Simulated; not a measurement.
One change: `C=C1CC1C` becomes `C=C1CC1F`.

PBE0-D4/def2-TZVP geometries, multiplicity 1.

| property | `C=C1CC1C` |
| --- | --- |
| HOMO–LUMO gap (PBE/def2-TZVPP) / eV | 5.41 |
| LUMO energy (B3LYP/def2-TZVPP) / eV | -0.07 |
| LUMO energy (ωB97M-V/def2-TZVPP) / eV | 2.18 |
| LUMO energy (PBE0/def2-TZVPP) / eV | 0.17 |
| HOMO–LUMO gap (B3LYP/def2-TZVPP) / eV | 7.09 |
| LUMO energy (PBE/def2-TZVPP) / eV | -0.84 |

(1) Give the same properties after the change, and the shifts. (Best estimate.)

Results:

(1) The calculation gave: 
```
                             property  `C=C1CC1F`  shift
  HOMO–LUMO gap (PBE/def2-TZVPP) / eV        5.12  -0.29
  LUMO energy (B3LYP/def2-TZVPP) / eV       -0.76  -0.69
LUMO energy (ωB97M-V/def2-TZVPP) / eV        1.56  -0.62
   LUMO energy (PBE0/def2-TZVPP) / eV       -0.54  -0.71
HOMO–LUMO gap (B3LYP/def2-TZVPP) / eV        6.89  -0.20
    LUMO energy (PBE/def2-TZVPP) / eV       -1.54  -0.70
```

With PBE0 the HOMO falls by 0.50 eV and the LUMO falls by 0.71 eV, so the gap narrows by about 0.21 eV. PBE moves the HOMO by -0.42 eV and ωB97M-V by -0.49 eV.

B3LYP here is the variant with VWN-RPA as its local correlation; programs differ in this.

Positive LUMOs are unbound, so they and the gaps depend on the basis.

Wall-clock times of runs on species here (10 to 13 atoms): PBE0-D4/def2-TZVPP single point (2 runs), 2.7 to 3.8 s each on 2 to 4 threads; PBE0-D4/def2-TZVP vibrational analysis, 4.7 min on 2 threads. They ran on Arm Neoverse V1 or Intel Xeon Platinum 8259CL. The hosts were shared with other jobs. The program was a development build.
